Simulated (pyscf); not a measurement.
## Addition: `[CH2]=[NH]` + `[CH3]` [doublet] → `[CH2][NH][CH3]` [doublet]

Gas phase, doublet surface, charge 0. Bonds broken: none. Bonds formed: N2–C6. PySCF, gas phase, ωB97X-D3(BJ)/def2-SVP geometries. MP2 and CC: frozen core, UHF for open shells. ΔMP2 is the change of the MP2 total energy from the triple- to the quadruple-zeta basis.

Transition state (Å):

```xyz
9

C     -1.6138    -1.0990    -0.3788
N     -1.1664    -0.1401     0.3626
H     -1.2448    -2.1372    -0.3352
H     -2.3814    -0.8741    -1.1333
H     -0.4645    -0.4889     1.0214
C      0.0828     1.3120    -0.5674
H      0.9717     0.7371    -0.8475
H     -0.5749     1.6153    -1.3859
H      0.1992     2.0326     0.2465
```

One imaginary mode, 512i cm⁻¹; descent along it reached the two sides named.

| bond | change | reactant side (Å) | saddle | product side |
|---|---|---|---|---|
| N2–C6 | forms | 3.3 | 2.129 | 1.446 |

Electronic energies relative to the separated reactants (kcal/mol):

```json
[
 {"level": "ωB97X-D3(BJ)/def2-TZVP", "barrier": "8.7", "reaction energy": "-27.8", "reverse barrier": "36.5"},
 {"level": "PBE/def2-TZVP", "barrier": "2.8", "reaction energy": "-27.6", "reverse barrier": "30.4"},
 {"level": "r²SCAN/def2-TZVP", "barrier": "5.2", "reaction energy": "-25.9", "reverse barrier": "31.1"},
 {"level": "B3LYP-D3(BJ)/def2-TZVP", "barrier": "6.0", "reaction energy": "-25.1", "reverse barrier": "31.1"},
 {"level": "PBE0-D3(BJ)/def2-TZVP", "barrier": "5.9", "reaction energy": "-29.8", "reverse barrier": "35.7"},
 {"level": "M06-2X/def2-TZVP", "barrier": "9.0", "reaction energy": "-26.8", "reverse barrier": "35.9"},
 {"level": "ωB97M-D3(BJ)/def2-TZVP", "barrier": "9.2", "reaction energy": "-25.5", "reverse barrier": "34.7"},
 {"level": "HF/def2-TZVP", "barrier": "17.8", "reaction energy": "-15.4", "reverse barrier": "33.2"},
 {"level": "MP2/def2-QZVPP", "barrier": "19.8", "reaction energy": "-24.9", "reverse barrier": "44.8"},
 {"level": "CCSD/def2-TZVPP", "barrier": "12.4", "reaction energy": "-22.0", "reverse barrier": "34.4"},
 {"level": "CCSD(T)/def2-TZVPP", "barrier": "10.8", "reaction energy": "-22.3", "reverse barrier": "33.1"},
 {"level": "CCSD(T)/def2-TZVPP + ΔMP2(QZVPP)", "barrier": "10.7", "reaction energy": "-23.2", "reverse barrier": "33.9"}
]
```

With CCSD(T)/def2-TZVPP + ΔMP2(QZVPP) energies and thermal terms (ideal gas, 1 atm, RRHO with modes under 100 cm⁻¹ raised to 100, one conformer, R ln 2 for the product's mirror image but not for the saddle's, which leaves ΔG‡ too high by RT ln 2), in kcal/mol:…

| T (K) | ΔH‡ | ΔG‡ | ΔH | ΔG |
|---|---|---|---|---|
| 298 | 12.0 | 21.4 | -18.9 | -9.0 |
| 600 | 12.1 | 30.9 | -19.0 | +1.1 |
| 900 | 12.6 | 40.3 | -18.4 | +11.1 |
| 1200 | 13.1 | 49.4 | -17.5 | +20.8 |

The same reactants can also add at carbon, to H₃C–CH₂–NH• (reaction energy -24.9 kcal/mol at ωB97M-D3(BJ), against -25.5 kcal/mol here; no saddle was found for it, so the barriers can't be compared). •H₂C–NH–CH₃ lies 8.4 kcal/mol over its isomer H₃C–CH•–NH₂, and others may lie lower still (electronic energy, ωB97M-D3(BJ)). This is the saddle that the search found; another between the same sides may lie lower. The CCSD(T) − MP2 part came from the unnamed code, without density fitting, on the same reference. A UHF reference is spin-contaminated (<S²> up to 1.00), which harms MP2 most.
